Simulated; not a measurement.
Reaction (substitution at a C–F bond): `FCCCF` + NH₃ → `NCCCF` + H–F

Program: an electronic-structure code. Geometries: PBE0-D4/def2-TZVP. ΔE: electronic, gas phase. CBS: MP2 limit from def2 TZ/QZ plus the TZ coupled-cluster correction, frozen cores. This one scheme is used for every species. DFT in def2-TZVPP. B3LYP here is the variant with VWN-RPA as its local correlation; programs differ in this. One conformer a species, not always the lowest.

Task: Is it downhill or uphill in electronic energy at CCSD(T)/CBS, and by how much? (Best estimate.)

Result: The calculation gave: Nearly level: ΔE = -0.03 eV.

Task: What do these levels give: B97M-V, PBE0-D4, r2SCAN0-D4, B3LYP, r2SCAN0, RPA@PBE/def2-TZVPP, HF/def2-SVP, CCSD(T)/def2-SVP, MP2/def2-TZVPP, MP2/def2-QZVPP, MP2/CBS(def2), CCSD/CBS(def2)? (Best estimate.)

Result: Computed: B97M-V 0.14, PBE0-D4 0.02, r2SCAN0-D4 0.05, B3LYP 0.14, r2SCAN0 0.06, RPA@PBE/def2-TZVPP 0.03, HF/def2-SVP 0.18, CCSD(T)/def2-SVP 0.05, MP2/def2-TZVPP -0.07, MP2/def2-QZVPP -0.09, MP2/CBS(def2) -0.10, CCSD/CBS(def2) -0.02 eV.

Task: What do rigid-rotor, harmonic-oscillator terms from PBE0-D4/def2-TZVP frequencies (298.15 K, 1 bar) make of the CCSD(T)/CBS value? (An estimate is asked.)

Result: The calculation gave: ΔZPE = -0.01 eV, ΔH = -0.03 eV, ΔS = -1 J/(mol·K), ΔG = -0.03 eV.

Largest T1 diagnostic among the species: 0.010.

Leaving LDA and LC-ωPBE aside and taking each functional with its dispersion term where it has one, the values, not all of them listed here, spread over 0.16 eV, from PBE-QIDH to B97M-V. LDA lies −0.06 eV from PBE without D4. In def2-TZVPP, CCSD(T) changes the Hartree–Fock value by −0.15 eV (the triples alone add −0.01 eV) and MP2 changes it by −0.22 eV. The D4 term adds −0.04 eV with B3LYP and −0.02 eV with PBE0; it sums over pairs of atoms, weighted by their polarisabilities, and B3LYP, whose exchange is more repulsive, gets the larger term.

Wall times of runs on species here (2 to 13 atoms): PBE0-D4/def2-TZVPP single point (4 runs), 0.15 to 2.4 s each; CCSD(T)/def2-SVP single point (4 runs), 0.15 to 6 s each; PBE0-D4/def2-TZVP relaxation (4 runs), 0.76 to 16 s each; PBE0-D4/def2-TZVP vibrational analysis (4 runs), 1.2 s to 2.1 min each. They ran on 2 to 4 threads of various AMD EPYC, Arm Neoverse and Intel Xeon processors (where recorded). Some hosts were shared, so the times are rough. The program was a development build.
